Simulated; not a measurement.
K3Sb (Fm-3m, No. 225; cell taken from a computed entry)

The numbers are results of HSE06+SOC (plane waves, PAW), not measurements.

Settings: plane-wave cutoff 460 eV, 6×6×6 k mesh, Fermi–Dirac smearing 0.01 eV, PAW data made under PBE.

Cell: relaxed with PBEsol: a = b = c = 8.389 Å, α = β = γ = 90.00°.

```yaml
band_gap: 1.30 eV (on the SCF k mesh) (direct)
```

Note: cell and atoms aren't relaxed at this level (pressure 0.6 GPa).

Static lattice: no zero-point or thermal effects.

Computing time: very roughly 13 core-minutes.
